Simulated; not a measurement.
Input (PBE0/6-31G*):

Input:
```yaml
crystal:
  periodic: [false, false, false]
  atoms:
    - {symbol: C, position_ang: [0.20259228, 0.09912095, 1.44002477]}
    - {symbol: C, position_ang: [-0.00343710, 0.12720683, 0.06465403]}
    - {symbol: H, position_ang: [0.33610835, 1.01027003, 2.01483663]}
    - {symbol: H, position_ang: [0.26267791, -0.84089184, 1.97627442]}
    - {symbol: C, position_ang: [-0.11172426, 1.22219079, -0.78632518]}
    - {symbol: H, position_ang: [-0.00790611, 2.23945213, -0.42186803]}
    - {symbol: H, position_ang: [-0.27739402, 1.08881405, -1.84913382]}
    - {symbol: C, position_ang: [-0.08717194, -1.23676983, -0.61157471]}
    - {symbol: H, position_ang: [-0.49909775, -1.98965260, 0.06786304]}
    - {symbol: H, position_ang: [-0.72089881, -1.19714553, -1.50318625]}
    - {symbol: H, position_ang: [0.90495651, -1.58133872, -0.92545946]}
basis:
  gaussian:
    orbitals: 6-31G*
hamiltonian:
  xc: {name: PBE0}
total_charge: -1
```

End of the output:

```
WARN dft: RAYON_NUM_THREADS=4 ignored (pool sized by the plan → 4); use --threads N
Functional definition: PBE0
integrals: 0.03 GiB planned
801 factors; integrals over basis functions are off by at most 1.1e-3 eV
mean field: 0.24 GiB planned
mean field evaluation 1: about -4251.4053 eV, gradient 3.7e1 eV
mean field evaluation 2: about -4251.1704 eV, gradient 3.8e1 eV
mean field evaluation 4: about -4254.6943 eV, gradient 1.4e0 eV
mean field evaluation 8: about -4254.6859 eV, gradient 1.8e-2 eV
mean field -4254.68589529 eV, -156.3568227220 hartree, gradient 4.2e-5 eV, S^2 0.000000; 0 other end points of the search recorded, 0 dependent functions left out
reference -4254.68591309 eV, -156.3568233765 hartree; 16, 16 occupied and 58, 58 virtual orbitals, 801 factors
Total energy: -4254.68591309 eV, -156.3568233765 hartree
```
